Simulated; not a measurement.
Two isomers of C4H8O: A = `CC(C)C=O`, B = `CC1(O)CC1`.

Isolated molecules relaxed with PBE0-D4/def2-TZVP; ΔE leaves out vibrations. CCSD(T)/CBS is the MP2 limit (def2-TZVPP, def2-QZVPP) plus CCSD(T) − MP2 in def2-TZVPP, frozen cores. Functionals use def2-TZVPP. B3LYP here is the variant with VWN-RPA as its local correlation; programs differ in this. Each species was taken in one conformer, which may not be the lowest.

A:

Z-matrix (Å, degrees):
```
C
C 1 1.527
H 1 1.093 2 110.7
H 1 1.091 2 110.5 3 119.5
H 1 1.093 2 111.7 3 -120.5
C 2 1.515 1 113.1 3 -58.1
C 2 1.505 1 109.1 3 67.8
H 2 1.101 1 107.4 3 -179.3
H 6 1.092 2 110.6 1 60.5
H 6 1.092 2 110.6 1 -59.4
H 6 1.091 2 111.3 1 179.7
O 7 1.200 2 125.4 1 -126.5
H 7 1.114 2 114.3 1 53.1
```

B:

```xyz
13

C    -0.263    1.069    0.960
C     0.275    0.159   -0.104
O     1.368    0.677   -0.809
C     0.353   -1.306    0.132
C    -0.650   -0.753   -0.852
H    -0.645    1.998    0.523
H    -1.083    0.596    1.504
H     0.524    1.327    1.673
H     1.055    1.415   -1.342
H    -0.009   -1.695    1.076
H     1.215   -1.815   -0.278
H    -0.442   -0.910   -1.902
H    -1.699   -0.763   -0.582
```

Task: Which isomer does CCSD(T)/CBS put lower? Give the gap. (Best estimate.)

Result: the program gave: A, by 16.5 kcal/mol.

Task: Give E(B) − E(A) in kcal/mol with CCSD/def2-TZVPP, ωB97M-V, HF/def2-TZVPP, PBE0-D4, PBE-D4, B3LYP, CCSD(T)/def2-TZVPP. (An estimate is asked.)

Result: the program gave: CCSD/def2-TZVPP 17.1, ωB97M-V 15.6, HF/def2-TZVPP 20.9, PBE0-D4 13.8, PBE-D4 15.7, B3LYP 18.8, CCSD(T)/def2-TZVPP 17.4. None reverses the order clearly.

Largest T1 diagnostic: 0.012.

From PBE to PBE0 (25 % exact exchange), in def2-TZVPP and without D4, E(B) − E(A) moves by −1.9 kcal/mol. In def2-TZVPP, CCSD(T) changes the Hartree–Fock value by −3.5 kcal/mol (the triples alone add +0.3 kcal/mol) and MP2 changes it by −5.3 kcal/mol.

Wall-clock times of runs on species here (13 atoms): PBE-D4/def2-TZVPP single point (2 runs), 2 to 2.6 s each; PBE0-D4/def2-TZVPP single point (2 runs), 2.1 to 2.7 s each; wB97M-V/def2-TZVPP single point (2 runs), 7.5 to 11 s each; MP2/def2-QZVPP single point (2 runs), 20 to 28 s each; PBE0-D4/def2-TZVP vibrational analysis, 2.2 min; CCSD(T)/def2-TZVPP single point (2 runs), 1.7 to 3.2 min each. They ran on 4 threads of Arm Neoverse V2 or Intel Xeon Platinum 8375C. The hosts were shared, and the program was a development build.
